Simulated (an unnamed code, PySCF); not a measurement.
Gas-phase reaction (SMILES): C=CCC(C)(C)C [4,4-dimethylpent-1-ene] + 7 [H][H] (H2) -> 7 C (CH4); energy of full hydrogenation.

Each molecule is optimised on its own at B3LYP-D3(BJ)/def2-TZVP (unnamed code), one conformer each, not searched for the lowest. Correlated levels leave the core frozen unless marked. Spin-orbit coupling is left out. No relativistic terms. CBS marks a two-point X^-3 extrapolation of the correlation energy; Hartree-Fock from the larger set. The bracket is a focal-point correction in the basis named. Thermal terms are rigid-rotor harmonic-oscillator values from B3LYP-D3(BJ) frequencies (PySCF) at 298.15 K and 1 atm. 1 Eh = 627.5095 kcal/mol.

```tsv
species	E, RI-MP2/CBS(aug-cc-pVTZ,aug-cc-pVQZ)+[CCSD(T)-MP2]/aug-cc-pVTZ (unnamed code) (Eh)	E, PBE-D3(BJ)/def2-TZVPD (unnamed code + dftd3) (Eh)	H - E (Eh)	G - E (Eh)
C=CCC(C)(C)C	-274.79138	-274.87647	0.20248	0.15963
[H][H] (H2)	-1.17524	-1.16598	0.01336	-0.00144
C (CH4)	-40.46129	-40.46420	0.04840	0.02728
```

**Question.** Work out ΔE and ΔH, ΔG, ΔS and the equilibrium constant at 298.15 K at the first level, then ΔH at the second.

**Answer.** 
1. ΔE = [7×(-40.46129)] - [(-274.79138) + 7×(-1.17524)] = -0.21097 Eh = -132.4 kcal/mol at RI-MP2/CBS(aug-cc-pVTZ,aug-cc-pVQZ)+[CCSD(T)-MP2]/aug-cc-pVTZ.
2. The terms H - E add up to 0.04280 Eh, so ΔH = (-0.21097 + (0.04280))×627.5095 = -105.5 kcal/mol.
3. The terms G - E add up to 0.04141 Eh, so ΔG = -106.4 kcal/mol, and ΔS = (0.04280 - (0.04141))×627509.5/298.15 = 2.9 cal/(mol K).
4. log10 K = -ΔG/(RT ln 10) = 78.0, with RT ln 10 = 1.3642 kcal/mol.
5. At PBE-D3(BJ)/def2-TZVPD the same steps give ΔE = -132.4 and ΔH = -105.6 kcal/mol, a shift of -0.1 from the first level.
6. Tabulated enthalpies of formation (C=CCC(C)(C)C -19.5 kcal/mol, CRC Handbook; [H][H] (H2) 0.0 kcal/mol, zero by definition; C (CH4) -17.8 kcal/mol, ATcT 1.112) give ΔH = -105.1, so the errors are -0.4 and -0.5 kcal/mol; the tables hold anharmonic motion, scalar relativity, and any other conformers, which both levels lack, and core correlation, which the frozen-core level lacks. G2/97 and CRC values are older and not checked against later work.
